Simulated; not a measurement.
Rock-salt YN, treated with r²SCAN (plane waves, PAW).

Settings: plane-wave cutoff 600 eV, 12×12×12 k mesh, finite displacements, force constants from a 4×4×4 q mesh, scalar-relativistic PAW data made under PBE.

Task: Give the computed TO(Γ) frequency, LO(Γ) frequency and zero-point energy.

Result: 
TO(Γ) frequency: 197 cm⁻¹
LO(Γ) frequency: 552 cm⁻¹
zero-point energy: 0.055 eV/atom

Computing time: about 40 core-minutes (a rough figure).
